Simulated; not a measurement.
CsCl-type TlCl was calculated with r²SCANh (plane waves, PAW).

Settings: plane-wave cutoff 520 eV, 8×8×8 k mesh, Fermi–Dirac smearing 0.01 eV, scalar-relativistic PAW data made under PBE.

Cell (relaxed at this level):

```cif
data_ClTl
_chemical_formula_sum 'Tl1 Cl1'
_space_group_name_H-M_alt 'Pm-3m'
_space_group_IT_number 221
_space_group_name_Hall '-P 4 2 3'
_cell_length_a 3.84007
_cell_length_b 3.84007
_cell_length_c 3.84007
_cell_angle_alpha 90.000
_cell_angle_beta 90.000
_cell_angle_gamma 90.000
loop_
_atom_site_label
_atom_site_type_symbol
_atom_site_symmetry_multiplicity
_atom_site_Wyckoff_symbol
_atom_site_fract_x
_atom_site_fract_y
_atom_site_fract_z
_atom_site_occupancy
Tl1 Tl 1 a 0.00000 0.00000 0.00000 1
Cl1 Cl 1 b 0.50000 0.50000 0.50000 1
```

Task: Give the computed bulk modulus, band gap, Γ–Γ gap and pressure derivative B′ of the bulk modulus.

Result: 
* **bulk modulus**: 27.9 GPa
* **band gap**: 3.02 eV (on the SCF k mesh)
* **Γ–Γ gap**: 10.64 eV
* **pressure derivative B′ of the bulk modulus**: 5.1

Spin–orbit coupling is not included; with these elements it can move the gap by several tenths of an eV or more.

Computed values are for the static lattice.

It cost very roughly 24 core-minutes of CPU time.
